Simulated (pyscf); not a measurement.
# Four-centre exchange: F–Ta(F)(F)(F)–F + Cl–Si(Cl)(Cl)–Cl → F–Ta(F)(F)(F)–Cl + F–Si(Cl)(Cl)–Cl

Gas phase, singlet surface, charge 0. Bonds broken: Ta1–F2, Si7–Cl9. Bonds formed: Ta1–Cl9, F2–Si7. Structures and frequencies: ωB97X-D3(BJ)/def2-SVP in PySCF.

Transition state (Å):

```xyz
11

Ta     1.4570    -1.0149    -0.0451
F      0.0811     0.3421    -0.8725
F     -0.0699    -1.7755     0.7249
F      1.3518    -2.0971    -1.5421
F      2.6659    -1.8623     1.0602
F      2.7079     0.1324    -0.8426
Si    -0.5838     1.8094    -0.0264
Cl    -2.2669     0.9019     0.6419
Cl     1.0431     0.8917     1.5132
Cl    -0.7870     2.6455    -1.8885
Cl    -0.3461     3.5429     1.0542
```

One imaginary mode, 95i cm⁻¹; descent along it reached the two sides named, in the forms told below.

```json
[
 {"bond": "Ta1–F2", "change": "breaks", "reactant side (Å)": "1.887", "saddle": "2.102", "product side": "2.313"},
 {"bond": "Si7–Cl9", "change": "breaks", "reactant side (Å)": "2.084", "saddle": "2.421", "product side": "3.5"},
 {"bond": "Ta1–Cl9", "change": "forms", "reactant side (Å)": "2.8", "saddle": "2.497", "product side": "2.341"},
 {"bond": "F2–Si7", "change": "forms", "reactant side (Å)": "3.1", "saddle": "1.820", "product side": "1.660"}
]
```

Electronic energies relative to the separated reactants (eV):

| level | barrier | reaction energy | reverse barrier |
|---|---|---|---|
| ωB97X-D3(BJ)/def2-TZVP | 0.34 | -0.26 | 0.59 |
| PBE/def2-TZVP | 0.75 | -0.20 | 0.94 |
| r²SCAN/def2-TZVP | 0.56 | -0.25 | 0.81 |
| B3LYP-D3(BJ)/def2-TZVP | 0.58 | -0.23 | 0.81 |
| PBE0-D3(BJ)/def2-TZVP | 0.56 | -0.20 | 0.76 |
| M06-2X/def2-TZVP | 0.41 | -0.34 | 0.75 |
| ωB97M-D3(BJ)/def2-TZVP | 0.60 | -0.20 | 0.80 |
| HF/def2-TZVP | 1.20 | -0.32 | 1.52 |

With ωB97M-D3(BJ)/def2-TZVP energies and thermal terms (ideal gas, 1 atm, RRHO with modes under 100 cm⁻¹ raised to 100, one conformer, R ln 2 for rigid chiral ones), in eV:

```
T (K)   ΔH‡   ΔG‡     ΔH     ΔG
-----  ----  ----  -----  -----
298    0.62  1.16  -0.19  -0.25
600    0.65  1.69  -0.19  -0.30
900    0.67  2.21  -0.19  -0.35
1200   0.70  2.71  -0.20  -0.41
```

On the reactant side the descent ends in an adduct with a Cl–Ta contact, 0.38 eV under the separated species and 0.72 eV under the saddle at ωB97X-D3(BJ)/def2-TZVP. On the product side the descent ends in an adduct with a F–Ta contact, 0.34 eV under the separated species and 0.93 eV under the saddle at ωB97X-D3(BJ)/def2-TZVP. What is counted as formed (Cl–Ta) is already present as a longer contact in the reactant adduct; forming that adduct is a step of its own. What is counted as broken (F–Ta) persists as a longer contact in the product adduct; parting that adduct is a step of its own. One saddle was located; it need not be the lowest between these sides. Elements past Kr carry the def2 core potentials, without spin-orbit coupling.
